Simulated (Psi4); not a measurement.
**M06-2X/aug-cc-pVDZ run of BH3S2 (SMILES SBS)**

What is the energy change on altering one bond length of BH3S2 at M06-2X/aug-cc-pVDZ? 

The results are computed with Psi4 1.11.

1 further run of the same task is left out (set aside as unsound or not needed).

## 1. The system as given

The species is BH3S2 (6 atoms), meant as a singlet with charge 0. As SMILES, `SBS`. The coordinates come from a PBE0-D4/def2-TZVP relaxation. This is one conformer, not always the lowest.

Bond lengths: S1–B2 1.783 Å, B2–S3 1.787 Å, S1–H4 1.346 Å, B2–H5 1.190 Å, S3–H6 1.342 Å. Angles: S1–B2–S3 122.5°, S1–B2–H5 116.2°, S3–B2–H5 121.4°, B2–S1–H4 98.9°, B2–S3–H6 97.3°.

## 2. A single-point energy at M06-2X/aug-cc-pVDZ

File run.py:

```python
import psi4

psi4.set_memory(1600000000)
psi4.set_num_threads(1)
psi4.set_output_file('bh3s2.out', False)

mol = psi4.geometry("""
S     -0.819900    -0.605200    -1.516500
B      0.091400    -0.453600     0.008900
S      0.333100     1.114800     0.829800
H     -1.145600     0.688100    -1.694600
H      0.535500    -1.462200     0.457500
H      1.047600     0.654100     1.868800
symmetry c1
""")

psi4.set_options({
    'basis': 'aug-cc-pVDZ',
    'puream': True,
    'e_convergence': 1e-09,
    'd_convergence': 1e-08,
    'scf_type': 'pk',
    'dft_radial_points': 99,
    'dft_spherical_points': 590,
})

e_tot, wfn = psi4.energy("m06-2x", return_wfn=True)
print(f'total energy {e_tot:.8f} hartree = {e_tot * 27.211386:.5f} eV')
```

Started as:

```
$ python run.py
```

bh3s2.out:

```text
[...]
  Running in c1 symmetry.
[...]
  Nuclear repulsion =  119.768715267477347
[...]
  Multiplicity = 1
[...]
  Nalpha       = 20
  Nbeta        = 20
[...]
    Number of basis functions: 104
[...]
   @RKS iter   1:  -822.95103480985597   -2.29910e-01   3.38941e-03 DIIS/ADIIS
[...]
   @RKS iter  11:  -823.04090606993145   -4.66116e-12   8.47813e-09 DIIS
[...]
    Orbital Energies [Eh]
    ---------------------
    Doubly Occupied:
       1A    -89.935753     2A    -89.934262     3A     -8.281596
       4A     -8.279997     5A     -7.099721     6A     -6.199604
       7A     -6.198033     8A     -6.196849     9A     -6.195146
      10A     -6.194888    11A     -6.193258    12A     -0.861283
      13A     -0.821338    14A     -0.572801    15A     -0.514040
      16A     -0.460916    17A     -0.396473    18A     -0.384209
      19A     -0.376509    20A     -0.317549
[...]
  @RKS Final Energy:  -823.04090606993145
   => Energetics <=
    Nuclear Repulsion Energy =            119.7687152674773472
    One-Electron Energy =               -1373.0786846070611773
    Two-Electron Energy =                 457.0756752116832331
    DFT Exchange-Correlation Energy =     -26.8066119420309690
    Empirical Dispersion Energy =           0.0000000000000000
    VV10 Nonlocal Energy =                  0.0000000000000000
    Total Energy =                       -823.0409060699315660
[...]
 Multipole Moments:
 ------------------------------------------------------------------------------------
     Multipole            Electronic (a.u.)      Nuclear  (a.u.)        Total (a.u.)
 ------------------------------------------------------------------------------------
 L = 1.  Multiply by 2.5417464519 to convert [e a0] to [Debye]
 Dipole X            :         -0.5232975            0.6561935            0.1328960
 Dipole Y            :          0.0622339            0.0595063            0.1217402
 Dipole Z            :         -0.8359847            1.0857936            0.2498089
 Magnitude           :                                                    0.3080365
[...]
```

Standard output:

```text
total energy -823.04090607 hartree = -22396.08379 eV
```

It took 41 s on 1 thread of Intel Xeon Platinum 8488C (Sapphire Rapids), shared host; peak memory 0.77 GiB.

## 3. The distorted shape: energy and gradient at M06-2X/aug-cc-pVDZ

File calc.in:

```
memory 1.6 GB

molecule system {
  0 1
  S
  B 1 r2
  S 2 r3 1 a3
  H 1 r4 2 a4 3 d4
  H 2 r5 1 a5 4 d5
  H 3 r6 2 a6 5 d6

  r2 = 1.783338
  r3 = 1.786666
  a3 = 122.46316
  r4 = 1.34552
  a4 = 98.92875
  d4 = 0.00031
  r5 = 1.189849
  a5 = 116.17792
  d5 = 179.99663
  r6 = 2.9535
  a6 = 97.25841
  d6 = -0.01636
  symmetry c1
  no_reorient
  no_com
}

set puream true
set e_convergence 1e-09
set d_convergence 1e-08
set scf_type pk
set dft_radial_points 99
set dft_spherical_points 590

result, w = gradient('m06-2x/aug-cc-pVDZ', return_wfn=True)
print_variables()
```

Started as:

```
$ psi4 -n 1 calc.in calc.out
```

calc.out:

```text
[...]
  Running in c1 symmetry.
[...]
  Nuclear repulsion =  115.336084864898652
[...]
  Multiplicity = 1
[...]
  Nalpha       = 20
  Nbeta        = 20
[...]
    Number of basis functions: 104
[...]
   @RKS iter   1:  -822.55686140652199   -1.58669e-01   4.49924e-03 DIIS/ADIIS
[...]
   @RKS iter  14:  -822.85849232538772   -9.32232e-12   3.41477e-09 DIIS
[...]
    Orbital Energies [Eh]
    ---------------------
    Doubly Occupied:
       1A    -89.967322     2A    -89.943471     3A     -8.306895
       4A     -8.289042     5A     -7.103931     6A     -6.225550
       7A     -6.221448     8A     -6.218819     9A     -6.206928
      10A     -6.204436    11A     -6.202035    12A     -0.859242
      13A     -0.797818    14A     -0.571195    15A     -0.474277
      16A     -0.443278    17A     -0.389378    18A     -0.380299
      19A     -0.320365    20A     -0.315893
[...]
  @RKS Final Energy:  -822.85849232538772
   => Energetics <=
    Nuclear Repulsion Energy =            115.3360848648986519
    One-Electron Energy =               -1363.8641095823825253
    Two-Electron Energy =                 452.3928436837254026
    DFT Exchange-Correlation Energy =     -26.7233112916291518
    Empirical Dispersion Energy =           0.0000000000000000
    VV10 Nonlocal Energy =                  0.0000000000000000
    Total Energy =                       -822.8584923253876013
[...]
 Multipole Moments:
 ------------------------------------------------------------------------------------
     Multipole            Electronic (a.u.)      Nuclear  (a.u.)        Total (a.u.)
 ------------------------------------------------------------------------------------
 L = 1.  Multiply by 2.5417464519 to convert [e a0] to [Debye]
 Dipole X            :         -0.0009069            0.0010001            0.0000932
 Dipole Y            :         -0.6846855            0.6751893           -0.0094962
 Dipole Z            :         -2.5738869            2.5995967            0.0257098
 Magnitude           :                                                    0.0274077
[...]
  -Total Gradient:
     Atom            X                  Y                   Z
    ------   -----------------  -----------------  -----------------
       1        0.000003161046    -0.002338224803     0.009048142398
       2       -0.000005335383     0.003681897586    -0.013879418895
       3       -0.000012702710    -0.020305671198    -0.029401741730
       4       -0.000000106693     0.004215483779     0.001330136902
       5        0.000000823080    -0.001329984529    -0.000239666450
       6        0.000014217553     0.016108765857     0.033170571581
[...]
```

It took 70 s on 1 thread of Intel Xeon Platinum 8488C (Sapphire Rapids), shared host; peak memory 0.75 GiB.

## 4. Results

Level: M06-2X/aug-cc-pVDZ.

| quantity | value |
| --- | --- |
| first shape: total energy | -823.04091 Eh |
| first shape: dipole moment | 0.78 D |
| first shape: HOMO energy | -8.64 eV |
| first shape: LUMO energy | -0.17 eV |
| first shape: HOMO–LUMO gap | 8.47 eV |
| distorted shape: total energy | -822.85849 Eh |
| distorted shape: dipole moment | 0.07 D |
| distorted shape: HOMO energy | -8.60 eV |
| distorted shape: LUMO energy | -4.74 eV |
| distorted shape: HOMO–LUMO gap | 3.86 eV |
| distorted shape: largest force on an atom | 1.896 eV/Å |
| energy change with the S3–H6 bond stretched from 1.342 to 2.953 Å | 4.964 eV |

**Reading.** One bond (distorted shape) is far stretched, which a spin-restricted single reference describes badly; a broken-symmetry solution may lie lower. With the S3–H6 bond stretched from 1.342 to 2.953 Å the energy rises by 4.96 eV (479 kJ/mol). The first shape isn't relaxed at this level, so the change isn't measured from a minimum. A restricted reference can't describe the breaking bond well at this length.
